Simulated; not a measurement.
Program: an electronic-structure code. Geometries: PBE0-D4/def2-TZVP. ΔE: electronic, gas phase. CCSD(T)/CBS is the MP2 limit (def2-TZVPP, def2-QZVPP) plus CCSD(T) − MP2 in def2-TZVPP, frozen cores. Functionals use def2-TZVPP. B3LYP here is the variant with VWN-RPA as its local correlation; programs differ in this. Each species was taken in one conformer, which may not be the lowest.

Reaction (isomerisation): `CCSCF` → `CSC(C)F`

```tsv
level	ΔE (kJ/mol)
r2SCAN-D4	-13.3
PBE	-9.5
B3LYP	-9.7
MP2/def2-TZVPP	-11.5
SCS-MP2/def2-TZVPP	-10.9
CCSD/def2-TZVPP	-11.5
SCS-MP2/def2-QZVPP	-11.2
MP2/CBS(def2)	-12.0
```

(1) What does CCSD(T)/CBS give? (Estimate.)

Largest T1 diagnostic among the species: 0.011.

Answers

(1) Computed: -12.1 kJ/mol. The listed levels differ from it by -1.2, 2.6, 2.4, 0.6, 1.2, 0.6, 0.9, 0.1 kJ/mol.

CCSD(T)/CBS has its own doubt, a few kJ/mol and more with outer-core shells, so smaller differences from it don't rank the levels.

Wall-clock times of runs on species here (12 atoms): PBE0-D4/def2-TZVPP single point (2 runs), 2.6 s each; CCSD(T)/def2-TZVPP single point (2 runs), 2.6 to 2.8 min each. They ran on 4 threads of Arm Neoverse V2. The hosts were shared, so the times are rough. The program was a development build.
